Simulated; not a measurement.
**One elementary step**

Start structure (C2H3ClF2, closed shell), relaxed at PBE0-D4/def2-TZVP:

| atom | x (Å) | y (Å) | z (Å) |
| --- | --- | --- | --- |
| Cl1 | -1.7693 | -1.0985 | -0.0546 |
| C2 | -0.4403 | -0.0542 | -0.5714 |
| F3 | 0.2046 | -0.6257 | -1.6238 |
| H4 | -0.8854 | 0.8879 | -0.8951 |
| C5 | 0.5681 | 0.1449 | 0.5367 |
| F6 | -0.0032 | 0.8530 | 1.5604 |
| H7 | 1.4129 | 0.7152 | 0.1381 |
| H8 | 0.9126 | -0.8226 | 0.9097 |

The step: C₂H₃ClF₂ (FCC(F)Cl) → C₂H₂F₂ (FC=CF) + HCl; bonds formed: Cl1–H8; bonds broken: Cl1–C2, C5–H8. Computed with an electronic-structure code (basis: def2-TZVPP and def2-QZVPP); correlated methods freeze the cores. Extrapolation: Hartree–Fock as exp(−7.88 √X), correlation as X^−2.97. Energies below are by CCSD(T) at an estimated basis limit (MP2 extrapolated from triple and quadruple zeta, plus CCSD(T) − MP2 in triple zeta).

(1) What are the electronic barrier and the energy of the step, from the start structure to the end structure? (To be estimated.)

The T1 diagnostic stays at or below 0.022.

Results:

(1) By the calculation: Barrier 289.0 kJ/mol; step energy 92.3 kJ/mol (uphill); reverse barrier, their difference, 196.7 kJ/mol. Barrier and step energy count from the start structure, the reverse barrier from the end structure.

The saddle point: One imaginary mode of 1560i cm⁻¹.
| pair | start (Å) | saddle (Å) | end (Å) |
| --- | --- | --- | --- |
| Cl1–H8 | 2.86 | 1.76 | 1.29 |
| Cl1–C2 | 1.77 | 2.59 | 3.70 |
| C5–H8 | 1.09 | 1.27 | 2.45 |

Zero-point energy (harmonic, PBE0-D4): ZPE is 136.7 kJ/mol at the start and 116.8 kJ/mol at the saddle, so the barrier goes from 289.0 to 269.1 kJ/mol.

First-order rate constant out of the start structure at 498 K by transition-state theory, with harmonic vibrational free energies alone and no tunnelling: ΔA‡ = 267.4 kJ/mol, so k = (kB T/h) exp(−ΔA‡/kB T) ≈ 10^-15 s⁻¹ (an order of magnitude at best: rotation, the number of equivalent paths and anharmonicity are left out).

For scale, one of the runs: CCSD(T)/def2-TZVPP, 208 basis functions (an equivalent command: `dft run in.yaml --threads 4`). Hardware: 4 CPU threads, shared host. Wall time 86 s; peak host memory 3 GiB.
